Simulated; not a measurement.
# doublet NH−: levels of theory compared

Wanted: a comparison of 6 runs (UHF/3-21G, U-revPBE/3-21G, U-wB97M-V/3-21G, UB3LYP/6-311G**, UBCCD(T)/6-311G**, FCI/3-21G) of doublet NH−. 

The results are computed with an electronic-structure code.

56 further runs of the same task are left out: 56 set aside as unsound or not needed.

### 1 The molecule

NH− has 2 atoms, charge -1, and is taken as a doublet. SMILES of the parent species: `[NH]`. The bond length is the one measured for the parent species. That shape belongs to the parent species and isn't relaxed for this state.

Bond lengths: N1–H2 1.036 Å.

### 2 The energy at UHF/3-21G (run 1)

Contents of molecule.yaml:

```yaml
basis:
  gaussian: {orbitals: 3-21G.json}
crystal:
  periodic: [false, false, false]
  atoms:
    - {symbol: N, position_ang: [0.000000, 0.000000, 0.000000]}
    - {symbol: H, position_ang: [0.000000, 0.000000, 1.036210]}
total_charge: -1
magnetization: {spin_polarized: true, initial_magnetization: 1}
hamiltonian: {xc: hf}
accuracy: high
```

The basis set 3-21G is read from a file made from the Basis Set Exchange's data (not shown).

Command:

```
$ dft run molecule.yaml --threads 1 --pin off --max-ram 2610MiB --events-out events.jsonl --progress --plain --runs-dir runs
```

What it wrote:

```text
Warning: RAYON_NUM_THREADS=1 ignored (pool sized by the plan → 1); use --threads N
Functional definition: HF
  name "HF"
  exchange = exact_x
  correlation = 0
210 factors; integrals over basis functions are off by at most 6.8e-9 eV
mean field evaluation 1: about -1483.2699 eV, gradient 8.8e0 eV
mean field evaluation 2: about -1483.2743 eV, gradient 8.8e0 eV
mean field evaluation 4: about -1483.6823 eV, gradient 6.9e-1 eV
mean field evaluation 8: about -1483.6849 eV, gradient 6.7e-4 eV
mean field -1483.68485768 eV, -54.5244128419 hartree, gradient 5.8e-8 eV, S^2 0.753201; 0 other end points of the search recorded, 0 dependent functions left out
reference -1483.68485768 eV, -54.5244128419 hartree; 5, 4 occupied and 6, 7 virtual orbitals, 210 factors
Total energy: -1483.68485768 eV, -54.5244128419 hartree
```

Wall time 0.06 s (1 thread of Arm Neoverse V1, shared host).

### 3 The energy at U-revPBE/3-21G (run 2)

Contents of molecule.yaml:

```yaml
crystal:
  periodic: [false, false, false]
  atoms:
    - symbol: N
      position_ang: [0.000000, 0.000000, 0.000000]
    - symbol: H
      position_ang: [0.000000, 0.000000, 1.036210]
basis:
  gaussian:
    orbitals: 3-21G.json
total_charge: -1
magnetization:
  spin_polarized: true
  initial_magnetization: 1
hamiltonian:
  xc: {name: revPBE}
accuracy: high
```

The basis set 3-21G is read from a file made from the Basis Set Exchange's data (not shown).

Command:

```
$ dft run molecule.yaml --threads 1 --pin off --max-ram 2610MiB --events-out events.jsonl --progress --plain --runs-dir runs
```

What it wrote:

```text
Warning: RAYON_NUM_THREADS=1 ignored (pool sized by the plan → 1); use --threads N
Functional definition: revPBE
  name "revPBE"
  parameter kappa = 1.245
  parameter beta = 0.06672455060314922
  exchange = pbe_x(kappa = kappa, mu = beta*pi^2/3)
  correlation = pbe_c(beta = beta)
210 factors; integrals over basis functions are off by at most 6.8e-9 eV
mean field evaluation 1: about -1491.1885 eV, gradient 6.4e0 eV
mean field evaluation 2: about -1491.2419 eV, gradient 5.8e0 eV
mean field evaluation 4: about -1491.3696 eV, gradient 9.8e-2 eV
mean field evaluation 8: about -1491.3654 eV, gradient 1.7e-3 eV
mean field evaluation 16: about -1491.3654 eV, gradient 1.6e-8 eV
mean field -1491.36542147 eV, -54.8066683554 hartree, gradient 1.6e-8 eV, S^2 0.750899; 1 other end points of the search recorded, 0 dependent functions left out
reference -1491.36542255 eV, -54.8066683948 hartree; 5, 4 occupied and 6, 7 virtual orbitals, 210 factors
Total energy: -1491.36542255 eV, -54.8066683948 hartree
```

It took 0.56 s on 1 thread of Arm Neoverse V1, shared host.

Run 3 isn't shown in full; the table further down has it.

### 4 The energy at UB3LYP/6-311G(d,p) (run 4)

Contents of input.yaml:

```yaml
crystal:
  periodic: [false, false, false]
  atoms:
    - {symbol: N, position_ang: [0.000000, 0.000000, 0.000000]}
    - {symbol: H, position_ang: [0.000000, 0.000000, 1.036210]}
basis:
  gaussian: {orbitals: 6-311G_st__st_.json}
total_charge: -1
magnetization: {spin_polarized: true, initial_magnetization: 1}
hamiltonian: {xc: {name: B3LYP}}
accuracy: high
```

The basis set 6-311G** is read from a file made from the Basis Set Exchange's data (not shown).

Command:

```
$ dft run input.yaml --threads 1 --pin off --max-ram 2610MiB --events-out events.jsonl --progress --plain --runs-dir runs
```

What it wrote:

```text
Warning: RAYON_NUM_THREADS=1 ignored (pool sized by the plan → 1); use --threads N
Functional definition: B3LYP
  name "B3LYP"
  parameter a0 = 0.2
  parameter ax = 0.72
  parameter ac = 0.81
  exchange = (1 - a0 - ax)*slater_x + ax*b88_x + a0*exact_x
  correlation = (1 - ac)*vwn_rpa_c + ac*lyp_c
357 factors; integrals over basis functions are off by at most 3.4e-9 eV
mean field evaluation 1: about -1501.8866 eV, gradient 8.9e0 eV
mean field evaluation 2: about -1501.8116 eV, gradient 1.0e1 eV
mean field evaluation 4: about -1502.1931 eV, gradient 2.2e-1 eV
mean field evaluation 8: about -1502.1919 eV, gradient 4.3e-3 eV
mean field evaluation 16: about -1502.1919 eV, gradient 6.8e-8 eV
mean field -1502.19188368 eV, -55.2045335032 hartree, gradient 8.8e-8 eV, S^2 0.751912; 0 other end points of the search recorded, 0 dependent functions left out
reference -1502.19190795 eV, -55.2045343951 hartree; 5, 4 occupied and 19, 20 virtual orbitals, 357 factors
Total energy: -1502.19190795 eV, -55.2045343951 hartree
```

Run time: 0.68 s. Hardware: 1 thread of Arm Neoverse V1, shared host.

Run 5 isn't shown in full; the table further down has it.

### 5 The energy at FCI/3-21G (run 6)

Contents of molecule.yaml:

```yaml
crystal:
  periodic: [false, false, false]
  atoms:
    - {symbol: "N", position_ang: [0.000000, 0.000000, 0.000000]}
    - {symbol: H, position_ang: [0.000000, 0.000000, 1.036210]}
basis:
  gaussian:
    orbitals: 3-21G.json
magnetization:
  spin_polarized: true
  initial_magnetization: 1
total_charge: -1
accuracy: high
correlation:
  method: fci
  frozen_orbitals: {H: 0, "N": 1}
```

The basis set 3-21G is read from a file made from the Basis Set Exchange's data (not shown).

Command:

```
$ dft run molecule.yaml --threads 1 --pin off --max-ram 2610MiB --events-out events.jsonl --progress --plain --runs-dir runs
```

What it wrote:

```text
Warning: RAYON_NUM_THREADS=1 ignored (pool sized by the plan → 1); use --threads N
Functional definition: HF
  name "HF"
  exchange = exact_x
  correlation = 0
210 factors; integrals over basis functions are off by at most 6.8e-9 eV
mean field evaluation 1: about -1483.2699 eV, gradient 8.8e0 eV
mean field evaluation 2: about -1483.2743 eV, gradient 8.8e0 eV
mean field evaluation 4: about -1483.6823 eV, gradient 6.9e-1 eV
mean field evaluation 8: about -1483.6849 eV, gradient 6.7e-4 eV
mean field evaluation 16: about -1483.6849 eV, gradient 2.3e-4 eV
mean field -1483.68485768 eV, -54.5244128419 hartree, gradient 5.8e-8 eV, S^2 0.753201; 2 other end points of the search recorded, 0 dependent functions left out
1 core orbitals not correlated: weight in the atoms' cores, before any rotation towards them, 1.000 or more for the frozen orbitals, at most 0.000 for the correlated occupied ones
reference -1483.65804108 eV, -54.5234273500 hartree; 4, 3 occupied and 6, 7 virtual orbitals, 210 factors
state -1485.96924491 eV, -54.6083625242 hartree
Total energy: -1485.96924491 eV, -54.6083625242 hartree
```

Wall time 0.46 s (1 thread of Arm Neoverse V1, shared host).

### 6 The series

```csv
run,level,frozen core orbitals,energy (Eh),⟨S²⟩,wall time
1,UHF/3-21G,–,-54.524413,0.753,0.06 s
2,U-revPBE/3-21G,–,-54.806668,0.751,0.56 s
3,U-wB97M-V/3-21G,–,-54.801196,0.751,4.2 s
4,UB3LYP/6-311G**,–,-55.204534,0.752,0.68 s
5,UBCCD(T)/6-311G**,1,-55.053598,0.755,0.66 s
6,FCI/3-21G,1,-54.608363,–,0.46 s
```

### 7 Summary of results

```
                                         quantity         value
                              run 6: total energy  -54.60836 Eh
run 6: correlation energy (1 core orbital frozen)     -84.9 mEh
```

**Reading.** Against full CI in this basis: UHF +83.9 mEh. Totals of different functionals can't be ranked against each other. All runs together took 6.6 s, the longest 4.2 s.
